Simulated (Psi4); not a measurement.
# AlNH6 (Al(NH3)H3): CCSD/cc-pVDZ (sweep point 3)

Aim: the vertical ionisation energy of AlNH6 (Al(NH3)H3) at CCSD/cc-pVDZ (sweep point 3), from 2 runs. 

Program for the calculation: Psi4 1.11.

4 further runs of the same task are left out: 4 set aside as unsound or not needed.

### Step 1. The system as given

AlNH6 has 8 atoms, charge 0, and is taken as a singlet. As SMILES, `[H][Al]([H])([H])<-[NH3]`. The shape comes from GFN2-xTB, which is rough for such elements, and wasn't checked as a minimum.

Bond lengths: Al1–N2 2.053 Å, N2–H3 1.017 Å, N2–H4 1.018 Å, N2–H5 1.018 Å, Al1–H6 1.570 Å, Al1–H7 1.570 Å, Al1–H8 1.571 Å. Some angles: Al1–N2–H3 110.9°, Al1–N2–H4 110.3°, Al1–N2–H5 110.8°, N2–Al1–H6 97.7°, N2–Al1–H7 97.7°, N2–Al1–H8 97.9°, H3–N2–H4 108.2°, H3–N2–H5 108.3°, H4–N2–H5 108.2°, H6–Al1–H7 118.1°.

### Step 2. The energy at CCSD/cc-pVDZ (sweep point 3)

Input file job.inp:

```
memory 1600 mb

molecule {
  0 1
  Al    -0.003210     0.003300    -1.081610
  N      0.001320    -0.005080     0.971240
  H     -0.947740     0.031660     1.336200
  H      0.509990     0.801710     1.326690
  H      0.448970    -0.846490     1.328250
  H      1.552450    -0.025230    -1.294610
  H     -0.753790     1.367490    -1.284780
  H     -0.807980    -1.327350    -1.301380
  symmetry c1
}

set globals {
  basis           cc-pVDZ
  puream          true
  scf_type        pk
  num_frozen_docc 6
  d_convergence   0.0001
  e_convergence   0.0001
}

e_tot, wfn = energy("ccsd", return_wfn=True)
```

Started as:

```console
psi4 job.inp job.out -n 1
```

job.out:

```text
[...]
  Running in c1 symmetry.
[...]
  Nuclear repulsion =   62.584948828071589
[...]
  Multiplicity = 1
[...]
  Nalpha       = 13
  Nbeta        = 13
[...]
    Number of basis functions: 62
[...]
   @RHF iter   1:  -299.80525904894210   -6.86123e-01   5.27166e-03 ADIIS/DIIS
[...]
   @RHF iter   5:  -299.87028325585766   -3.11097e-05   1.97421e-05 DIIS
[...]
    Orbital Energies [Eh]
    ---------------------
    Doubly Occupied:
       1A    -58.417687     2A    -15.641727     3A     -4.835706
       4A     -3.150805     5A     -3.149008     6A     -3.149005
       7A     -1.236587     8A     -0.718952     9A     -0.718638
      10A     -0.614478    11A     -0.475246    12A     -0.389563
      13A     -0.389550
[...]
  @RHF Final Energy:  -299.87028325585766
   => Energetics <=
    Nuclear Repulsion Energy =             62.5849488280715889
    One-Electron Energy =                -539.1350288382511735
    Two-Electron Energy =                 176.6797967543219272
    Total Energy =                       -299.8702832558576574
[...]
 Multipole Moments:
 ------------------------------------------------------------------------------------
     Multipole            Electronic (a.u.)      Nuclear  (a.u.)        Total (a.u.)
 ------------------------------------------------------------------------------------
 L = 1.  Multiply by 2.5417464519 to convert [e a0] to [Debye]
 Dipole X            :         -0.0060928            0.0113634            0.0052706
 Dipole Y            :         -0.0044314           -0.0033348           -0.0077662
 Dipole Z            :         -0.5520425            2.6480960            2.0960535
 Magnitude           :                                                    2.0960746
[...]
      * MP2 total energy                      = -300.141282104728077
[...]
      * CCSD total energy                     = -300.179728110260726
[...]
```

Run time: 4.2 s. Hardware: 1 thread of AMD EPYC 9B45 (Zen 5), shared host; peak memory 0.35 GiB.

### Step 3. The doublet cation, same level

Input file input.in:

```
memory 1600 mb

molecule molecule1 {
  1 2
  Al    -0.003210     0.003300    -1.081610
  N      0.001320    -0.005080     0.971240
  H     -0.947740     0.031660     1.336200
  H      0.509990     0.801710     1.326690
  H      0.448970    -0.846490     1.328250
  H      1.552450    -0.025230    -1.294610
  H     -0.753790     1.367490    -1.284780
  H     -0.807980    -1.327350    -1.301380
  symmetry c1
}

set globals {
  basis cc-pVDZ
  reference uhf
  puream true
  scf_type pk
  num_frozen_docc 6
  d_convergence 0.0001
  e_convergence 0.0001
  maxiter 150
}

energy("ccsd")
print_variables()
```

Started as:

```console
psi4 -n 1 input.in input.out
```

input.out:

```text
[...]
  Running in c1 symmetry.
[...]
  Nuclear repulsion =   62.584948828071589
[...]
  Multiplicity = 2
[...]
  Nalpha       = 13
  Nbeta        = 12
[...]
    Number of basis functions: 62
[...]
   @UHF iter   1:  -299.43736989844399   -3.18233e-01   5.22331e-03 ADIIS/DIIS
[...]
   @UHF iter   6:  -299.52149833443008   -7.13525e-05   2.19491e-05 DIIS
[...]
   @S^2 Observed:                8.279621086E-01
[...]
    Orbital Energies [Eh]
    ---------------------
    Alpha Occupied:
       1A    -58.699106     2A    -15.831842     3A     -5.115887
       4A     -3.435353     5A     -3.428596     6A     -3.426599
       7A     -1.425442     8A     -0.908585     9A     -0.907134
      10A     -0.886743    11A     -0.781443    12A     -0.749035
      13A     -0.625786
    Alpha Virtual:
      14A     -0.088113    15A     -0.036213    16A     -0.030023
      17A     -0.004354    18A      0.062910    19A      0.067658
      20A      0.072373    21A      0.139118    22A      0.143039
      23A      0.162464    24A      0.179075    25A      0.202192
[...]
  @UHF Final Energy:  -299.52149833443008
   => Energetics <=
    Nuclear Repulsion Energy =             62.5849488280715889
    One-Electron Energy =                -532.7469517411064999
    Two-Electron Energy =                 170.6405045786048902
    Total Energy =                       -299.5214983344300208
  UHF NO Occupations:
  HONO-2 :   11  A 1.9997901
  HONO-1 :   12  A 1.9604842
[...]
 Multipole Moments:
 ------------------------------------------------------------------------------------
     Multipole            Electronic (a.u.)      Nuclear  (a.u.)        Total (a.u.)
 ------------------------------------------------------------------------------------
 L = 1.  Multiply by 2.5417464519 to convert [e a0] to [Debye]
 Dipole X            :          0.4118323            0.0113634            0.4231957
 Dipole Y            :          0.6175016           -0.0033348            0.6141668
 Dipole Z            :         -1.9248704            2.6480960            0.7232256
 Magnitude           :                                                    1.0389181
[...]
      * MP2 total energy                      = -299.771634168315757
[...]
      * CCSD total energy                     = -299.810633004843453
[...]
```

Run time: 9.9 s. Hardware: 1 thread of AMD EPYC 9B45 (Zen 5), shared host; peak memory 0.35 GiB.

### Step 4. Summary of results

At CCSD/cc-pVDZ (sweep point 3), 6 core orbitals frozen:

```
                                                                  quantity          value
                                               singlet AlNH6: total energy  -300.17973 Eh
                        singlet AlNH6: HOMO energy (Hartree–Fock orbitals)      -10.60 eV
                        singlet AlNH6: LUMO energy (Hartree–Fock orbitals)        2.99 eV
                      singlet AlNH6: HOMO–LUMO gap (Hartree–Fock orbitals)       13.59 eV
                singlet AlNH6: correlation energy (6 core orbitals frozen)     -309.4 mEh
                                              singlet AlNH6: T1 diagnostic          0.008
                                              doublet cation: total energy  -299.81063 Eh
doublet cation: HOMO energy (Hartree–Fock orbitals) (highest over α and β)      -15.96 eV
 doublet cation: LUMO energy (Hartree–Fock orbitals) (lowest over α and β)       -8.45 eV
               doublet cation: correlation energy (6 core orbitals frozen)     -289.1 mEh
                         doublet cation: ⟨S²⟩ of the reference determinant          0.828
                                             doublet cation: T1 diagnostic          0.029
                        vertical ionisation energy (to the doublet cation)      10.044 eV
```

The vertical ionisation energy comes to 10.04 eV (232 kcal/mol).
